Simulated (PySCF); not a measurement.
Gas-phase reaction: 2 HCOOH → O2 + CH3COOH

Computed with PySCF and rigid-rotor harmonic-oscillator thermochemistry at 1 bar. 'Table' is the NASA 1993 thermochemical table (part measured, part estimated). † marks an energy on the PBE0/def2-TZVP geometry and frequencies; other levels use their own. 6-31G* has spherical d functions here. Open shells (unrestricted): O2 (multiplicity 3); the rest are closed-shell singlets. B3LYP is the form with VWN-RPA correlation. The harmonic model lacks anharmonicity and excited electronic states, which grow with temperature; levels with a mode under 35 cm⁻¹ are left out. Internal rotation in HCOOH, CH3COOH is treated as a harmonic vibration of one conformer, which makes the entropy rough.

ΔH° and ΔS° at 298 K: table 325 kJ, -9 J/K; B3LYP/6-31G* 284 kJ, -3 J/K; B3LYP/def2-TZVP† 306 kJ, -4 J/K; HF/def2-TZVP† 264 kJ, -4 J/K.

Task: With the heat capacities included, give log10 K at 600, 800, 1200, 2000, 2500 K for each.

Result: 
| T (K) | table | B3LYP/6-31G* | B3LYP/def2-TZVP† | HF/def2-TZVP† |
|---|---|---|---|---|
| 600 | -28.8 | -24.8 | -26.8 | -23.1 |
| 800 | -21.7 | -18.6 | -20.0 | -17.3 |
| 1200 | -14.7 | -12.3 | -13.3 | -11.5 |
| 2000 | -9.1 | -7.2 | -7.8 | -6.7 |
| 2500 | -7.4 | -5.7 | -6.2 | -5.3 |
Ten kJ in ΔG° is worth 0.87 decades in K at 600 K and 0.21 at 2500 K. Holding ΔH° and ΔS° at their 298 K values would give -7.3 (table), -6.1 (B3LYP/6-31G*), -6.6 (B3LYP/def2-TZVP†) at 2500 K.
